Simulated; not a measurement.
Input file for the program: R-wB97M-V/def2-TZVPPD on CH2O (SMILES C=O). Files ending in .json are basis or fitting sets from the Basis Set Exchange.

Input:
```yaml
crystal:
  periodic: [false, false, false]
  atoms:
    - {symbol: C, position_ang: [0.43440576, -0.15437601, -0.13975507]}
    - {symbol: O, position_ang: [-0.14454213, 0.89753345, -0.22196946]}
    - {symbol: H, position_ang: [-0.10029360, -1.12086560, -0.13961675]}
    - {symbol: H, position_ang: [1.53564523, -0.21590842, -0.08094594]}
basis:
  gaussian:
    orbitals: def2-TZVPPD.json
hamiltonian:
  xc: {name: wB97M-V}
scf: {lower_state_search: off}
```

Program output:

```
WARN dft: RAYON_NUM_THREADS=2 ignored (pool sized by the plan → 2); use --threads N
Functional definition: wB97M-V
these checks for a lower state are left out or cut short: stability, starts, cluster_reference, orbital_swaps, neighbouring_geometries, increment
integrals: 0.03 GiB planned
476 factors; their error is unknown
integrals: 0.06 GiB planned
151 factors; integrals over basis functions are off by at most 3.3e-5 eV
mean field: 0.35 GiB planned
mean field evaluation 1: about -3113.3383 eV, gradient 3.9e1 eV
mean field evaluation 2: about -3111.3880 eV, gradient 5.4e1 eV
mean field evaluation 4: about -3115.9617 eV, gradient 1.3e0 eV
mean field evaluation 8: about -3115.9642 eV, gradient 4.0e-1 eV
mean field evaluation 16: about -3115.9644 eV, gradient 6.5e-6 eV
mean field -3115.96437223 eV, -114.5095786031 hartree, gradient 6.5e-6 eV, S^2 0.000000; 0 other end points of the search recorded, 0 dependent functions left out
reference -3115.96441916 eV, -114.5095803276 hartree; 8, 8 occupied and 103, 103 virtual orbitals, 476 factors
Total energy: -3115.96441916 eV, -114.5095803276 hartree
Checks for a lower state left out: stability, starts, cluster_reference, orbital_swaps, neighbouring_geometries, increment
```

The calculation finished and met its thresholds.

Cost: about 1.8 core-seconds (a rough figure).
